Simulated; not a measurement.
Zinc-blende HgTe, treated with PBE0 (plane waves, PAW).

Numerical settings: plane-wave cutoff 460 eV, 8×8×8 k mesh, Fermi–Dirac smearing 0.01 eV, scalar-relativistic PAW data made under PBE.

Properties against volume:

```json
[
 {"V (Å³/atom)": "33.477", "P (GPa)": "2.43", "smallest gap on the k mesh (eV)": "0.524"},
 {"V (Å³/atom)": "34.661", "P (GPa)": "0.72", "smallest gap on the k mesh (eV)": "0.410"},
 {"V (Å³/atom)": "35.239", "P (GPa)": "0.01", "smallest gap on the k mesh (eV)": "0.357"},
 {"V (Å³/atom)": "36.120", "P (GPa)": "-0.96", "smallest gap on the k mesh (eV)": "0.277"}
]
```

At 37.001 Å³/atom the same settings give no gap at all, an abrupt drop from 0.277 eV. Hybrids on a k mesh this coarse can open or widen gaps falsely near a band crossing, so the gaps above are not converged values. Real HgTe is a zero-gap semimetal with inverted bands. Spin–orbit coupling is not included; with these elements it can move the gap by several tenths of an eV or more.

The program is a first-principles code.
